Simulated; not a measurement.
in.yaml

```yaml
crystal:
  periodic: [false, false, false]
  atoms:
    - {symbol: Si, position_ang: [0.000000, 0.000000, 0.220519]}
    - {symbol: B, position_ang: [0.000000, 0.000000, -1.818037]}
    - {symbol: H, position_ang: [0.000000, 0.000000, 1.597519]}
basis:
  gaussian: {orbitals: 6-31G}
correlation: {method: fic_mrcisd_q, electrons: all, active_space: {window: {electrons: 4, orbitals: 5}}}
```

```sh
$ dft run in.yaml --threads 1 --pin off --events-out ev --progress --plain --max-ram 2393MiB
```

Output:

```
298 factors; integrals over basis functions are off by at most 1.6e-4 eV
mean field evaluation 1: about -8540.9567 eV, gradient 6.9e0 eV
mean field evaluation 2: about -8540.9583 eV, gradient 6.9e0 eV
mean field evaluation 4: about -8541.3504 eV, gradient 1.2e0 eV
mean field evaluation 8: about -8541.3773 eV, gradient 2.1e-3 eV
mean field evaluation 16: about -8537.8421 eV, gradient 4.5e-2 eV
mean field evaluation 32: about -8541.3563 eV, gradient 9.8e-1 eV
mean field -8541.37726380 eV, -313.8898248911 hartree, gradient 8.7e-6 eV, S^2 0.000000; 6 other end points of the search recorded, 0 dependent functions left out; unrestricted orbitals would lower it
reference -8541.37726380 eV, -313.8898248911 hartree; 10, 10 occupied and 14, 14 virtual orbitals, 298 factors
state -8542.83095835 eV, -313.9432471806 hartree
contracted CI cycle   1: correlation 0.00000000 eV, 0.0000000000 hartree, residual 1.02e1 eV
contracted CI cycle   2: correlation -1.84697244 eV, -0.0678749853 hartree, residual 2.56e0 eV
contracted CI cycle   3: correlation -1.97454707 eV, -0.0725632663 hartree, residual 7.99e-1 eV
contracted CI cycle   4: correlation -1.99222866 eV, -0.0732130528 hartree, residual 3.37e-1 eV
...
contracted CI cycle   1: correlation 0.00000000 eV, 0.0000000000 hartree, residual 1.04e1 eV
contracted CI cycle   2: correlation -1.95911874 eV, -0.0719962858 hartree, residual 2.38e0 eV
contracted CI cycle   3: correlation -2.08967036 eV, -0.0767939693 hartree, residual 7.61e-1 eV
contracted CI cycle   4: correlation -2.10710404 eV, -0.0774346453 hartree, residual 3.20e-1 eV
contracted CI cycle   5: correlation -2.10990017 eV, -0.0775374013 hartree, residual 1.39e-1 eV
contracted CI cycle   6: correlation -2.11041570 eV, -0.0775563464 hartree, residual 5.55e-2 eV
contracted CI cycle   7: correlation -2.11049460 eV, -0.0775592461 hartree, residual 2.11e-2 eV
contracted CI cycle   8: correlation -2.11050481 eV, -0.0775596211 hartree, residual 7.39e-3 eV
contracted CI cycle   9: correlation -2.11050593 eV, -0.0775596623 hartree, residual 2.51e-3 eV
contracted CI cycle  10: correlation -2.11050604 eV, -0.0775596666 hartree, residual 8.11e-4 eV
state -8542.76624305 eV, -313.9408689371 hartree; corrected -8545.02749896 eV, -314.0239685592 hartree
state -8542.71878846 eV, -313.9391250131 hartree; corrected -8545.03630656 eV, -314.0242922325 hartree
the orbitals are reached from a further start. From the first start the search ends at -8542.83046414 eV, -313.9432290188 hartree
WARN: the results are in doubt because another end's mean lies 0.112 eV lower, and its corrected mean 0.074 eV higher
Total energy: -8545.03630656 eV, -314.0242922325 hartree
In doubt: another end's mean lies 0.112 eV lower, and its corrected mean 0.074 eV higher
```

Ran on 1 thread of Arm Neoverse V2, shared host: 2.1 s wall, 0.1 GiB peak host memory.
